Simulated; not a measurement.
Si(SiH3)2H2 (Si3H8). The state is a singlet with charge 0. Geometry relaxed at PBE0-D4/def2-SVP.

Cartesian coordinates in Å:
```
Si 0.100 0.719 -0.675
Si 1.274 0.593 1.351
H 0.307 0.602 2.492
H 2.216 1.744 1.505
H 2.055 -0.682 1.398
Si -1.348 -1.116 -0.859
H -2.311 -1.112 0.286
H -0.556 -2.384 -0.811
H -2.117 -1.073 -2.140
H 1.067 0.716 -1.820
H -0.686 1.993 -0.726
```

Problem. Estimate the harmonic wavenumbers at RKS PBE0-D4/def2-SVP (unscaled). Is this a minimum?

Solution. 95, 96, 107, 311, 393, 416, 431, 466, 563, 589, 703, 703, 860, 873, 909, 932, 934, 936, 940, 2207, 2215, 2216, 2221, 2227, 2232, 2233, 2233 cm⁻¹. Yes, no mode is imaginary beyond noise. Zero-point energy 173.7 kJ/mol. It took 47 s on 4 threads of Arm Neoverse V1 on a shared host.
